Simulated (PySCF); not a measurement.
PySCF input (CCSD(T)/cc-pVDZ):

```python
from pyscf import gto, scf, mp, cc as ccmod

mol = gto.M(
    atom='''
    S     0.00640256    0.00047292    0.29069695
    O    -0.02787847    1.30229518   -0.29234333
    O     0.01507336   -1.30324101   -0.28905056
    ''',
    basis='cc-pvdz',
    charge=1,
    spin=1,
    verbose=4,
)

mf = scf.UHF(mol)
mf.conv_tol = 1e-10
mf.max_cycle = 100
mf.kernel()
mo, _, stable, _ = mf.stability(return_status=True)
if not stable:
    mf.kernel(mf.make_rdm1(mo, mf.mo_occ))
mp2 = mp.MP2(mf, frozen=7).run()
cc = ccmod.CCSD(mf, frozen=7)
cc.max_cycle = 100
cc.kernel()
et = cc.ccsd_t()
print(f'E(CCSD(T)) = {cc.e_tot + et:.9f}')
```

Output:

```
PySCF version 2.14.0

[INPUT] verbose = 4
[INPUT] num. atoms = 3
[INPUT] num. electrons = 31
[INPUT] charge = 1
[INPUT] spin (= nelec alpha-beta = 2S) = 1
[INPUT] symmetry False subgroup None
[INPUT] Mole.unit = angstrom
[INPUT] Symbol           X                Y                Z      unit          X                Y                Z       unit  Magmom
[INPUT]  1 S      0.006402560000   0.000472920000   0.290696950000 AA    0.012099084896   0.000893689279   0.549337620746 Bohr   0.0
[INPUT]  2 O     -0.027878470000   1.302295180000  -0.292343330000 AA   -0.052682673072   2.460981223541  -0.552448828043 Bohr   0.0
[INPUT]  3 O      0.015073360000  -1.303241010000  -0.289050560000 AA    0.028484522177  -2.462768583202  -0.546226394552 Bohr   0.0

nuclear repulsion = 107.940542053013
number of shells = 15
number of NR pGTOs = 93
number of NR cGTOs = 46
basis = cc-pvdz
ecp = {}

******** <class 'pyscf.scf.uhf.UHF'> ********
method = UHF
initial guess = minao
damping factor = 0
level_shift factor = 0
DIIS = <class 'pyscf.scf.diis.CDIIS'>
diis_start_cycle = 1
diis_space = 8
diis_damp = 0
SCF conv_tol = 1e-10
SCF conv_tol_grad = None
SCF max_cycles = 100
direct_scf = True
direct_scf_tol = 1e-13
number electrons alpha = 16  beta = 15
Set gradient conv threshold to 1e-05
init E= -547.951743200841
  alpha nocc = 16  HOMO = -0.30254625019472  LUMO = -0.10760134743133
  beta  nocc = 15  HOMO = -0.490450913126295  LUMO = -0.30254625019472

WARN: HOMO -0.30254625019472 >= LUMO -0.30254625019472

cycle= 1 E= -546.583795326379  delta_E= 1.37  |g|= 0.568  |ddm|= 1.59
  alpha nocc = 16  HOMO = -0.871124974232199  LUMO = -0.355372122308287
  beta  nocc = 15  HOMO = -0.842551004287816  LUMO = -0.472034632613167
  HOMO = -0.842551004288  LUMO = -0.472034632613  gap/eV = 10.08226
cycle= 2 E= -546.68132738336  delta_E= -0.0975  |g|= 0.398  |ddm|= 0.774
  alpha nocc = 16  HOMO = -0.867741347719688  LUMO = -0.300976198009351
  beta  nocc = 15  HOMO = -0.859160856587502  LUMO = -0.41928534896443
  HOMO = -0.859160856588  LUMO = -0.419285348964  gap/eV = 11.96962
cycle= 3 E= -546.744349257786  delta_E= -0.063  |g|= 0.0783  |ddm|= 0.272
  alpha nocc = 16  HOMO = -0.851695264721535  LUMO = -0.275873950820188
  beta  nocc = 15  HOMO = -0.827575724400795  LUMO = -0.383558665663804
  HOMO = -0.827575724401  LUMO = -0.383558665664  gap/eV = 12.08232
cycle= 4 E= -546.747428065034  delta_E= -0.00308  |g|= 0.0239  |ddm|= 0.0588
  alpha nocc = 16  HOMO = -0.861344299203015  LUMO = -0.275844179685774
  beta  nocc = 15  HOMO = -0.826169564463452  LUMO = -0.374971669163544
  HOMO = -0.826169564463  LUMO = -0.374971669164  gap/eV = 12.27772
cycle= 5 E= -546.74827003009  delta_E= -0.000842  |g|= 0.00923  |ddm|= 0.0459
[...]
  beta  nocc = 15  HOMO = -0.832954284143905  LUMO = -0.338887620668235
  HOMO = -0.829604677282  LUMO = -0.338887620668  gap/eV = 13.35309
Extra cycle  E= -546.755561340919  delta_E= -1e-11  |g|= 1.83e-06  |ddm|= 3.32e-06
converged SCF energy = -546.755561340919  <S^2> = 1.0145732  2S+1 = 2.2490649

******** <class 'pyscf.mp.ump2.UMP2'> ********
nocc = (np.int64(9), np.int64(8)), nmo = (39, 39)
frozen orbitals 7
E(UMP2) = -547.227771700542  E_corr = -0.472210359623279
E(SCS-UMP2) = -547.207034554378  E_corr = -0.451473213458951
E_corr(same-spin) = -0.132899097794981
E_corr(oppo-spin) = -0.339311261828298

******** <class 'pyscf.cc.uccsd.UCCSD'> ********
CC2 = 0
CCSD nocc = (np.int64(9), np.int64(8)), nmo = (39, 39)
frozen orbitals 7
max_cycle = 100
direct = 0
conv_tol = 1e-07
conv_tol_normt = 1e-06
diis_space = 6
diis_start_cycle = 0
diis_start_energy_diff = 1e+09
Init t2, MP2 energy = -0.472210363191915
Init E_corr(UCCSD) = -0.47221036319576
cycle = 1  E_corr(UCCSD) = -0.461780278995737  dE = 0.0104300842  norm(t1,t2) = 0.159992
cycle = 2  E_corr(UCCSD) = -0.488797829362305  dE = -0.0270175504  norm(t1,t2) = 0.0681466
cycle = 3  E_corr(UCCSD) = -0.488766635709777  dE = 3.11936525e-05  norm(t1,t2) = 0.0633506
cycle = 4  E_corr(UCCSD) = -0.504934394879714  dE = -0.0161677592  norm(t1,t2) = 0.0475018
cycle = 5  E_corr(UCCSD) = -0.506475256249099  dE = -0.00154086137  norm(t1,t2) = 0.0258893
cycle = 6  E_corr(UCCSD) = -0.5071266232848  dE = -0.000651367036  norm(t1,t2) = 0.0179548
cycle = 7  E_corr(UCCSD) = -0.508718600447788  dE = -0.00159197716  norm(t1,t2) = 0.0132808
cycle = 8  E_corr(UCCSD) = -0.509256881516618  dE = -0.000538281069  norm(t1,t2) = 0.00912606
cycle = 9  E_corr(UCCSD) = -0.510111136538143  dE = -0.000854255022  norm(t1,t2) = 0.00553716
cycle = 10  E_corr(UCCSD) = -0.5102325650494  dE = -0.000121428511  norm(t1,t2) = 0.00271897
cycle = 11  E_corr(UCCSD) = -0.510254256649239  dE = -2.16915998e-05  norm(t1,t2) = 0.00140824
cycle = 12  E_corr(UCCSD) = -0.510183029647626  dE = 7.12270016e-05  norm(t1,t2) = 0.000742292
cycle = 13  E_corr(UCCSD) = -0.510155921108908  dE = 2.71085387e-05  norm(t1,t2) = 0.000353385
cycle = 14  E_corr(UCCSD) = -0.510125705855223  dE = 3.02152537e-05  norm(t1,t2) = 0.000178453
cycle = 15  E_corr(UCCSD) = -0.510125593128995  dE = 1.12726229e-07  norm(t1,t2) = 7.86586e-05
cycle = 16  E_corr(UCCSD) = -0.510122338939267  dE = 3.25418973e-06  norm(t1,t2) = 4.33187e-05
cycle = 17  E_corr(UCCSD) = -0.510122022468882  dE = 3.16470385e-07  norm(t1,t2) = 2.18987e-05
cycle = 18  E_corr(UCCSD) = -0.510122468811444  dE = -4.46342563e-07  norm(t1,t2) = 1.13344e-05
cycle = 19  E_corr(UCCSD) = -0.510122429524027  dE = 3.9287417e-08  norm(t1,t2) = 6.77949e-06
cycle = 20  E_corr(UCCSD) = -0.510122655809778  dE = -2.26285751e-07  norm(t1,t2) = 3.54384e-06
cycle = 21  E_corr(UCCSD) = -0.510122804863713  dE = -1.49053935e-07  norm(t1,t2) = 1.83696e-06
cycle = 22  E_corr(UCCSD) = -0.510122840429973  dE = -3.55662606e-08  norm(t1,t2) = 8.60191e-07
UCCSD converged
E(UCCSD) = -547.2656841813488  E_corr = -0.5101228404299731
UCCSD(T) correction = -0.0245473558328844
E(CCSD(T)) = -547.290231537
```

The determinant is spin-contaminated: <S^2> is 1.01 against 0.75 for a pure state. It also breaks spatial symmetry: the two S–O bonds of this SO2+ cation are equally long, yet the oxygens carry Mulliken charges of -0.16 and -0.03. The UHF stability test reported an instability, and the script restarts once without testing again. The CCSD(T) energy rests on this broken-symmetry reference.
